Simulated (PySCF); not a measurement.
SMILES c1cccnc1 (GFN2-xTB optimised geometry):

```
11

C     -0.690    -1.211     0.000
C     -1.355     0.004     0.000
C     -0.598     1.167     0.000
N      0.724     1.174     0.000
C      1.352     0.011     0.000
C      0.696    -1.211     0.000
H     -1.241    -2.141     0.000
H     -2.433     0.050     0.000
H     -1.069     2.141     0.000
H      2.433     0.065     0.000
H      1.254    -2.135     0.000
```

Method: PySCF with PBE/def2-TZVP.

### Question
What are the frontier orbital energies and the dipole moment?

### Answer
HOMO-2 -7.31 eV, HOMO-1 -6.69 eV, HOMO -5.79 eV, LUMO -1.72 eV, LUMO+1 -1.42 eV; dipole moment 2.13 D.

On the same geometry PySCF 2.14.0 with PBE0/def2-TZVP gives HOMO-2 -8.38 eV, HOMO-1 -7.65 eV, HOMO -7.36 eV, LUMO -0.77 eV, LUMO+1 -0.45 eV; dipole moment 2.19 D.

Meta-Löwdin charges at PBE/def2-TZVP: C1 -0.10, C2 -0.14, C3 -0.01, N4 -0.24, C5 -0.01, C6 -0.14, H7 0.13, H8 0.13, H9 0.12, H10 0.12, H11 0.13.
